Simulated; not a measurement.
Compare A (`C=C(C=N)OC`) with its isomer B (`CN(C)C#CO`).

Gas-phase electronic energies from the program, PBE0-D4/def2-TZVP geometries. CCSD(T)/CBS is the MP2 limit (def2-TZVPP, def2-QZVPP) plus CCSD(T) − MP2 in def2-TZVPP, frozen cores. Functionals use def2-TZVPP. B3LYP here is the variant with VWN-RPA as its local correlation; programs differ in this. One conformer a species, not always the lowest.

**Question.** Which isomer does CCSD(T)/CBS put lower? Give the gap. (Estimate.)

**Answer.** The calculation gave: A, by 137.6 kJ/mol.

**Question.** Give E(B) − E(A) in kJ/mol with PBE-D4, HF/def2-TZVPP, CCSD/def2-TZVPP, ωB97M-V, B3LYP, r2SCAN-D4, B2PLYP. (Estimate.)

**Answer.** The calculation gave: PBE-D4 127.1, HF/def2-TZVPP 138.7, CCSD/def2-TZVPP 137.6, ωB97M-V 131.8, B3LYP 130.6, r2SCAN-D4 138.3, B2PLYP 130.6. None reverses the order clearly.

Largest T1 diagnostic: 0.012.

The D4 term adds +4.1 kJ/mol with B3LYP and +2.2 kJ/mol with PBE0; it sums over pairs of atoms, weighted by their polarisabilities, and B3LYP, whose exchange is more repulsive, gets the larger term.

Wall-clock times of runs on species here (13 atoms): PBE-D4/def2-TZVPP single point (2 runs), 2.4 to 3.1 s each; CCSD(T)/def2-TZVPP single point (2 runs), 3.1 to 6.1 min each. They ran on 4 threads of Arm Neoverse V1 or Intel Xeon Platinum 8488C. The hosts were shared with other jobs. The program was a development build.
